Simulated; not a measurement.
`N/C(Cl)=C\O` + NH₃ → `NC(N)=CO` + HCl  (substitution at a C–Cl bond)

Calculated with an electronic-structure code (gas phase, PBE0-D4/def2-TZVP geometries, no zero-point term in ΔE). CCSD(T)/CBS adds triple-zeta CCSD(T) − MP2 to the extrapolated MP2 energy (def2 sets, frozen cores). This one scheme is used for every species. DFT in def2-TZVPP. Each species was taken in one conformer, which may not be the lowest.

Problem. Is it downhill or uphill in electronic energy at CCSD(T)/CBS, and by how much? (Best estimate.)

Solution. The calculation gave: Uphill: ΔE = +10.6 kJ/mol.

Problem. What do these levels give: r2SCAN-D4, PBE0, HF/def2-TZVPP, SCS-MP2/def2-TZVPP, SCS-MP2/def2-QZVPP, HF/CBS(def2)? (An estimate is asked.)

Solution. The calculation gave: r2SCAN-D4 13.1, PBE0 10.3, HF/def2-TZVPP -0.3, SCS-MP2/def2-TZVPP 11.7, SCS-MP2/def2-QZVPP 11.9, HF/CBS(def2) -1.4 kJ/mol.

Largest T1 diagnostic among the species: 0.012.

In def2-TZVPP, CCSD(T) changes the Hartree–Fock value by +9.8 kJ/mol (the triples alone add +3.5 kJ/mol) and MP2 changes it by +13.4 kJ/mol. From PBE to PBE0 (25 % exact exchange), in def2-TZVPP and without D4, ΔE moves by −5.0 kJ/mol.

Wall-clock times of runs on species here (2 to 11 atoms): PBE0-D4/def2-TZVPP single point (4 runs), 0.2 to 4.3 s each; CCSD(T)/def2-TZVPP single point (4 runs), 0.25 s to 2.9 min each. They ran on 2 to 4 threads of various AMD EPYC and Arm Neoverse processors (where recorded). Some hosts were shared, and the program was a development build.
